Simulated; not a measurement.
in.yaml

```yaml
crystal:
  periodic: [false, false, false]
  atoms:
    - {symbol: N, position_ang: [0.084376, 0.005225, 1.591298]}
    - {symbol: Si, position_ang: [-0.080498, 0.013599, -0.036909]}
    - {symbol: O, position_ang: [-0.003878, -0.018825, -1.554389]}
basis:
  gaussian: {orbitals: cc-pVDZ}
magnetization: {spin_polarized: false, initial_magnetization: 1}
correlation: {active_space: {window: {electrons: 3, orbitals: 3}, places: [1, 2]}}
scf: {lower_state_search: full}
```

```sh
$ dft run in.yaml --threads 1 --pin off --events-out ev --progress --plain --max-ram 2393MiB
```

(1) One thing in this input was set wrong on purpose, beside settings that are merely unusual. What is the gravest fault, and what does the program do?

Answers

(1) Two definitions of the active space. How the run ends: refused.
```
Error: invalid value for `correlation.active_space`: name one of window, places and ras
```

The calculation behind this (3 atoms in its input) lasted 0.03 s of wall time on one thread of AMD EPYC 9R45. The host was shared with other jobs. The program was a development build.
